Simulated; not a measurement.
Basis-set series for C3H3F3, SMILES `F/C=C/C(F)F`. Total charge 0; spin multiplicity 1. The structure was optimised at the PBE0-D4/def2-TZVP level. It is one conformer, not always the lowest.

```xyz
9

F    -0.789   -1.325    2.043
C    -0.758   -0.652    0.897
C     0.373   -0.208    0.385
C     0.421    0.542   -0.897
F     0.999    1.759   -0.704
F    -0.824    0.759   -1.393
H    -1.739   -0.522    0.456
H     1.317   -0.383    0.886
H     1.001    0.030   -1.673
```

| functional | basis | functions | energy (Eh) | HOMO (eV) | LUMO (eV) |
| --- | --- | --- | --- | --- | --- |
| PBE0-D4 | def2-SVP | 99 | -414.88455 | -8.11 | -0.16 |
| PBE0-D4 | def2-TZVPP | 228 | -415.38043 | -8.21 | -0.38 |
| ωB97M-V | def2-SVP | 99 | -415.17345 | -10.37 | 2.11 |
| ωB97M-V | def2-TZVPP | 228 | -415.68235 | -10.48 | 1.80 |

Give the rows for def2-QZVPP. (Estimate.)

The calculation gave: 
```csv
functional,basis,functions,energy (Eh),HOMO (eV),LUMO (eV)
PBE0-D4,def2-QZVPP,432,-415.40192,-8.25,-0.47
ωB97M-V,def2-QZVPP,432,-415.70275,-10.52,1.62
```

Positive LUMOs are unbound and depend on the basis.

Program: an electronic-structure code.

Wall times of runs on this molecule (9 atoms): PBE0-D4/def2-SVP single point, 0.65 s; PBE0-D4/def2-QZVPP single point, 4.2 s; wB97M-V/def2-TZVPP single point, 6.5 s; PBE0-D4/def2-TZVP vibrational analysis, 81 s. They ran on 4 threads of Arm Neoverse V2. The hosts were shared, and the program was a development build.
